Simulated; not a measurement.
Relaxed structures of C3H3O (charge -1), closed shell (PBE0-D4/def2-TZVPD; forces vanish, vibrations not checked; lower isomers may exist, and structures with a doubtful reference or unclear bonds are left out; Å). Computed with an electronic-structure code (basis: def2-TZVPPD); correlated methods freeze the cores.

Task: Rank them by CCSD(T) energy, lowest first, and give each one's height above the lowest. Links in brackets join atoms within 1.22 times the sum of their covalent radii (1.1 for two metals). (An estimate is asked for; the value comes from the calculation.)
A.
C₃H₃O ([O][C]1[CH][CH2]1), total charge -1
```
7
angstrom
O -1.5133 -1.2590 0.7677
C -0.5211 -0.6618 0.3133
C 0.7257 -0.5462 -0.1220
C -0.0629 0.7362 -0.1365
H 1.6995 -0.9546 -0.3564
H 0.1157 1.5243 0.6157
H -0.4436 1.1611 -1.0817
```
B.
C₃H₃O ([OH][C]1[C][CH2]1), total charge -1
```
7
angstrom
O -1.5685 -1.2454 0.8388
C -0.4798 -0.5776 0.3115
C 0.7569 -0.6630 -0.0896
C -0.1313 0.7397 -0.1159
H -1.2612 -2.1546 0.9472
H 0.1186 1.5411 0.5972
H -0.4549 1.1464 -1.0869
```
C.
C₃H₃O ([C][C][CH2][OH]), total charge -1
```
7
angstrom
O 1.1780 -0.5815 -0.2627
C -1.1146 -0.4546 0.4647
C -2.1347 -0.9950 0.9167
C 0.0180 0.2678 -0.0635
H 1.8715 -0.0143 -0.6130
H 0.3122 1.0872 0.6159
H -0.2309 0.7325 -1.0339
```

Result: Computed: A (0.000 eV), C (0.665 eV), B (1.532 eV). Heights count from the lowest.

No T1 diagnostic of these runs exceeds 0.016.

For scale, one of the runs: CCSD(T)/def2-TZVPPD, 202 basis functions, launched by `dft run in.yaml --threads 2 --pin off --events-out ev --progress --plain --max-ram 4352MiB`. Time: 81 s of wall clock on 2 CPU threads of an Arm Neoverse V2; the host was shared. Peak host memory: 2.7 GiB.
